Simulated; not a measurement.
**CHOP: harmonic frequencies at the relaxed geometry in Python**

At which frequencies does CHOP vibrate? The task is harmonic frequencies at the relaxed geometry, for CHOP.

Program: an electronic-structure code through its Python package. Level of theory: B3LYP+D4/def2-SVP. These are calculated values, not measurements.

## Step 1: Starting point

Bond lengths: P1–C2 1.831 Å, C2–O3 1.176 Å, P1–H4 1.422 Å. Angles: P1–C2–O3 179.5°, C2–P1–H4 94.2°.

No structure file is read: the coordinates are typed or built in the script.

## Step 2: The script

Input file chop.py:

```python
import itertools

import dft as az
from ase import Atoms
from ase.data import atomic_numbers, covalent_radii
from ase.thermochemistry import IdealGasThermo
import numpy as np


def main() -> None:
    chop = (
        az.Crystal.molecule()
        .atom("P", [-1.0155, 0.7047, -0.0052])
        .atom("C", [0.6881, 0.0822, -0.2594])
        .atom("O", [1.7792, -0.3259, -0.4177])
        .atom("H", [-1.4518, -0.461, 0.6823])
    )

    setup = chop.calculation()
    setup = setup.basis(gaussian="def2-SVP")
    setup = setup.functional("b3lyp", dispersion="d4")
    symbols = [site.symbol for site in chop.cartesian_sites]
    start = np.array([site.position_ang for site in chop.cartesian_sites], dtype=float)
    def progress(event):
        if event["event"] == "relax_step":
            row = event["data"]
            print(f"step {row['step']:3d}  E = {row['lagrangian_ev']:.6f} eV  largest force component {row['allowed_force_max_ev_ang']:.4f} eV/A")


    rep = setup.relax(force_tolerance=0.003).session().plan().execute(on_event=progress).report
    end = np.array(rep["positions_ang"])

    radius = [covalent_radii[atomic_numbers[s]] for s in symbols]
    span = lambda where, i, j: np.linalg.norm(where[i] - where[j])
    bonded = [(i, j) for i, j in itertools.combinations(range(len(symbols)), 2) if min(span(start, i, j), span(end, i, j)) < 1.2 * (radius[i] + radius[j])]
    print("pair        before    after (A)")
    for i, j in bonded:
        print(f"{symbols[i]}{i}-{symbols[j]}{j}".ljust(10), f"{span(start, i, j):8.4f} {span(end, i, j):8.4f}")
    for first, second in list(itertools.combinations(bonded, 2)):
        shared = set(first) & set(second)
        if shared and symbols[(j := shared.pop())] != "H":
            i, k = sorted((set(first) | set(second)) - {j})
            u, v = end[i] - end[j], end[k] - end[j]
            angle = np.degrees(np.arccos(np.clip(u @ v / np.linalg.norm(u) / np.linalg.norm(v), -1, 1)))
            print(f"final angle {symbols[i]}{i}-{symbols[j]}{j}-{symbols[k]}{k}: {angle:.2f} deg")

    minimum = az.Crystal.molecule()
    for symbol, place in zip(symbols, end):
        minimum = minimum.atom(symbol, place.tolist())
    vibrating = (
        minimum.calculation()
        .basis(gaussian="def2-SVP")
        .functional("b3lyp", dispersion="d4")
        .phonons(temperatures=(100, 500, 100))
    )
    vib = vibrating.run(threads=1).report["vibrations"]
    sums = vib["harmonic_sums"]
    modes = [m["omega_inv_cm"] for m in sums["modes_at_gamma"] if m["rigid_motion"] == "no"]
    print("frequencies (1/cm):", " ".join(f"{w:.0f}" for w in modes))
    print("imaginary modes:", sum(w < 0 for w in modes), " zero-point energy:", round(sums["zero_point_energy_ev"], 4), "eV")
    gas = IdealGasThermo(vib_energies=[w / 8065.544 for w in modes if w > 0], geometry="linear" if len(modes) == 3 * len(symbols) - 5 else "nonlinear",
                         atoms=Atoms(symbols, positions=end), symmetrynumber=1, spin=0.0)
    print(f"H(298 K) - E = {gas.get_enthalpy(298.15, verbose=False):.4f} eV")
    print(f"S(298 K, 1 bar) = {96485.33 * gas.get_entropy(298.15, 1e5, verbose=False):.1f} J/(mol K) with symmetry number 1")


if __name__ == "__main__":
    main()
```

## Step 3: The input behind the calls

The engine receives this input (first run):

```yaml
crystal:
  periodic: [false, false, false]
  atoms:
    - { symbol: P, position_ang: [-1.0155, 0.7047, -0.0052] }
    - { symbol: C, position_ang: [0.6881, 0.0822, -0.2594] }
    - { symbol: O, position_ang: [1.7792, -0.3259, -0.4177] }
    - { symbol: H, position_ang: [-1.4518, -0.461, 0.6823] }
basis:
  gaussian:
    orbitals: def2-SVP
hamiltonian:
  xc: b3lyp
  dispersion: d4
relax:
  f_tol: 0.003
```

## Step 4: Running it

Run with:

```bash
$ python chop.py
```

Standard output:

```text
step   1  E = -12383.094151 eV  largest force component 2.5138 eV/A
step   2  E = -12383.350517 eV  largest force component 1.5804 eV/A
step   3  E = -12383.413654 eV  largest force component 0.4557 eV/A
step   4  E = -12383.416765 eV  largest force component 0.0760 eV/A
step   5  E = -12383.416999 eV  largest force component 0.0985 eV/A
step   6  E = -12383.417027 eV  largest force component 0.4604 eV/A
step   7  E = -12383.418855 eV  largest force component 0.0070 eV/A
step   8  E = -12383.418856 eV  largest force component 0.0001 eV/A
pair        before    after (A)
P0-C1        1.8315   1.6899
P0-H3        1.4219   1.4327
C1-O2        1.1756   1.1569
final angle C1-P0-H3: 87.94 deg
final angle P0-C1-O2: 175.09 deg
frequencies (1/cm): 384 466 720 862 2107 2361
imaginary modes: 0  zero-point energy: 0.4278 eV
H(298 K) - E = 0.5508 eV
S(298 K, 1 bar) = 258.3 J/(mol K) with symmetry number 1
```

Run time: 38 s. Hardware: 1 thread of Intel Xeon Platinum 8175M at 2.50GHz (Skylake/Cascade Lake), shared host; peak memory 0.25 GiB.

## Step 5: What changed from run to run

The engine's inputs for the other runs:

Run 2, against run 1:

```diff
@@ -4,4 +4,4 @@
-    - { symbol: P, position_ang: [-1.0155, 0.7047, -0.0052] }
-    - { symbol: C, position_ang: [0.6881, 0.0822, -0.2594] }
-    - { symbol: O, position_ang: [1.7792, -0.3259, -0.4177] }
-    - { symbol: H, position_ang: [-1.4518, -0.461, 0.6823] }
+    - { symbol: P, position_ang: [-0.9481808910904603, 0.7238352509654857, -0.035797283174895105] }
+    - { symbol: C, position_ang: [0.5955198080748654, 0.0615023127363215, -0.21994141898852987] }
+    - { symbol: O, position_ang: [1.6778297205879198, -0.3085565825645565, -0.3933456862189258] }
+    - { symbol: H, position_ang: [-1.3251686375723248, -0.4767809811372508, 0.6490843883823507] }
@@ -14,2 +14,5 @@
-relax:
-  f_tol: 0.003
+phonons:
+  temperatures:
+    t_min: 100.0
+    t_max: 500.0
+    t_step: 100.0
```

## Step 6: The engine's runs

From the records of these 2 runs:

```
run  kind of run  energy from run 1 (eV)  SCF cycles in all  CPU time (s)
  1   relaxation                  0.0000                 65            17
  2      phonons                  0.0000                120            20
```

## Step 7: How the relaxation of run 1 went

The steps of the relaxation:

```csv
step,E - E(step 1) (eV),largest force component (eV/Å)
1,0.0000,2.5138
2,-0.2564,1.5804
3,-0.3195,0.4557
4,-0.3226,0.0760
5,-0.3228,0.0985
6,-0.3229,0.4604
7,-0.3247,0.0070
8,-0.3247,0.0001
```

Step 1 is the start.

Before: Bond lengths: P1–C2 1.831 Å, C2–O3 1.176 Å, P1–H4 1.422 Å. Angles: P1–C2–O3 179.5°, C2–P1–H4 94.2°.

After: Bond lengths: P1–C2 1.690 Å, C2–O3 1.157 Å, P1–H4 1.433 Å. Angles: P1–C2–O3 175.1°, C2–P1–H4 87.9°.

## Step 8: Vibrations

Frequencies (cm⁻¹; negative: imaginary): 384, 466, 720, 862, 2107, 2361.

## Step 9: Outcome

```
                             quantity        value
                        runs compared            2
     moves of the relaxation of run 1            7
               energy gained in run 1     0.325 eV
last largest force component of run 1  0.0001 eV/Å
                    highest frequency    2361 cm⁻¹
                      imaginary modes            0
                    zero-point energy     0.428 eV
```

What this shows: Run 1: After 7 moves the largest shift is 0.132 Å, of atom 4 (H). All frequencies are real, so the geometry is a minimum. The values are harmonic; measured fundamentals also hold anharmonic shifts, mostly downward for stretches. Reading the output:
- The frequencies are harmonic and unscaled, in a modest basis.
- b3lyp holds the VWN-RPA fit, as in Gaussian; the form of ORCA and Turbomole is b3lyp5.
- The entropy takes a symmetry number of 1; a symmetric molecule's is lower by R ln(sigma).
